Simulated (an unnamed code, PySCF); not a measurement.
Breaking the Li1–H2 bond in LiH (multiplicity 1 held). Energies count from the point at 1.591 Å.


Restricted levels (R-, RO-) in cc, def2 and unpolarised 6-31G sets keep to the state of the molecule at rest. U- levels take the lowest unrestricted solution at each point, which mixes spins at long bonds. Full CI gives the lowest state of the spin. Levels need not reach the same state.

Frozen-core correlation. Rows in 3-21G, 6-31G* carry no dispersion term and start afresh at each structure (6-31G* with six Cartesian d functions). MP2/6-31G* freezes PySCF's default core, which is smaller on s-block atoms.

Run with the unnamed code with Gaussian orbitals; PySCF for 3-21G rows, 6-31G* rows. Values without a source in brackets are computed.

Energies in kcal/mol.

| R (Å) | R-HF/3-21G | U-B3LYP/6-31G* | R-B3LYP/cc-pVTZ | R-MP2/6-31G* | U-SCS-MP2/cc-pVTZ | FCI/cc-pVTZ |
|---|---|---|---|---|---|---|
| 1.273 | 15.4 | 13.5 | 11.3 | 14.7 | 12.3 | 12.5 |
| 1.432 | 3.9 | 3.2 | (withheld) | 3.8 | 2.7 | 2.8 |
| 1.591 | 0.0 | 0.0 | 0.0 | 0.0 | 0.0 | 0.0 |
| 1.750 | 0.6 | 1.0 | 1.6 | 0.6 | 1.4 | 1.2 |
| 1.909 | 4.0 | 4.4 | 5.3 | 3.8 | 5.1 | 4.7 |
| 2.147 | 11.8 | 11.8 | 12.9 | 11.2 | 12.8 | 11.9 |
| 2.386 | 21.1 | 20.2 | 21.2 | 19.9 | 26.6 | 19.8 |
| 2.784 | 37.0 | 33.8 | 34.5 | 34.5 | 43.5 | 32.4 |
| 3.181 | 51.9 | 43.0 | 45.8 | 47.5 | 49.8 | 42.5 |
| 3.659 | 67.7 | 49.6 | 56.5 | 60.2 | 52.7 | 50.3 |
| 4.295 | 85.3 | 54.1 | 66.6 | 71.6 | 54.0 | 54.7 |
| 5.090 | 102.5 | 56.2 | 74.5 | 76.2 | 54.3 | 56.1 |
| 6.363 | 120.0 | 56.8 | (withheld) | 65.3 | 54.4 | 56.4 |

What belongs in the gaps?


- 6.363, R-B3LYP/cc-pVTZ: 81.0
- 1.432, R-B3LYP/cc-pVTZ: 2.3

Doubts at one or more of the structures used: a restricted determinant that unrestricted orbitals would lower (R-HF/3-21G, R-B3LYP/cc-pVTZ, R-MP2/6-31G*); a spin-contaminated determinant (U-B3LYP/6-31G*, U-SCS-MP2/cc-pVTZ).
